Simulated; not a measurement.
Input: A basis named .json is the Basis Set Exchange file of that set.

Input:
```yaml
crystal:
  periodic: [false, false, false]
  atoms:
    - {symbol: C, position_ang: [-0.00000000, 0.00000000, -0.00000000]}
    - {symbol: H, position_ang: [0.62054657, 0.62688914, 0.63896175]}
    - {symbol: H, position_ang: [-0.64285838, -0.62489528, 0.61852983]}
    - {symbol: H, position_ang: [0.63693263, -0.63278043, -0.61664082]}
    - {symbol: H, position_ang: [-0.61462083, 0.63078657, -0.64085076]}
basis:
  gaussian:
    orbitals: aug-cc-pVQZ
    fitting: {mean_field: def2-universal-jkfit, correlation: aug-cc-pVQZ-RIFIT.json}
total_charge: 1
magnetization: {spin_polarized: true, initial_magnetization: 1}
correlation: {method: mp2, electrons: outside_noble_gas}
```

Q: What final total energy does it print?

A: -39.89721 Eh (RI-MP2/aug-cc-pVQZ). The basis has 264 functions.
